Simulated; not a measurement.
Basis-set extrapolation for `C#COC` (PBE0-D4/def2-TZVP geometry, frozen core, the Gaussian-basis code of the program). Multiplicity 1, RHF reference.

```
                      def2-TZVPP   def2-QZVPP
                 HF  -190.772287  -190.780874
    MP2 correlation    -0.707544    -0.757018
CCSD(T) correlation    -0.760752    -0.805365
```

Energies in hartree. Use E(X) = E(∞) + A·exp(−7.88·√X) for Hartree–Fock and E(X) = E(∞) + B·X^(−2.97) for correlation, with X = 3 and 4.

Question: What is the CCSD(T) energy at the basis-set limit?

Answer: HF limit: -190.780874 + (-0.008587) × 0.13774 = -190.78206. Correlation limit: -0.805365 + (-0.044613) × 0.74074 = -0.83841. Total: -191.62047 hartree, 2.38 eV below CCSD(T)/def2-TZVPP.

Wall times of runs on this molecule (8 atoms): PBE0-D4/def2-TZVPP single point, 3.8 s; CCSD(T)/def2-TZVPP single point, 1.8 min. They ran on 2 threads (processor not recorded). The program was a development build.
